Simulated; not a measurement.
A made-up structure of C₃H₃O (charge +1), singlet:

```xyz
7
angstrom
C -1.4424 -1.3058 -0.0330
C -0.5364 -0.5809 0.2498
O 0.4550 0.1663 0.6864
C 1.0821 0.9958 -0.0197
H -2.2538 -1.9457 -0.3129
H -0.7899 -2.1283 0.1139
H 1.8741 1.5314 0.4984
```

It is relaxed with PBE-D4/def2-SVP and then PBE0-D4/def2-TZVP. Atoms count as bonded within 1.22 times the sum of their covalent radii (H–H: 0.88 Å). The end point is not checked to be a true minimum.

Task: Does its bonding change? (A judgement: the text doesn't fix the answer.)

Result: Computed: No: no bond forms or breaks.

Where it ends: The first stage lowers the energy by 2.57 eV in 21 steps. It ends as C₃H₃O ([CH][O][C][CH2]), total charge +1:
```xyz
7
angstrom
C -1.2324 -1.6201 0.0608
C -0.4229 -0.6305 0.1358
O 0.3803 0.2624 0.2301
C 0.9025 1.4600 0.1448
H -2.2317 -1.4746 -0.3521
H -0.9318 -2.6097 0.4064
H 1.9246 1.3454 0.5571
```

Labels in which every atom is bracketed show which atoms are joined, not bond orders.

For scale, one of the runs: PBE0-D4/def2-TZVP relaxation, 142 basis functions, launched by `dft run in.yaml --threads 2 --pin off --events-out ev --progress --plain --max-ram 4352MiB`. The run took about 30 s on 2 CPU threads of an Arm Neoverse V2 (shared host).
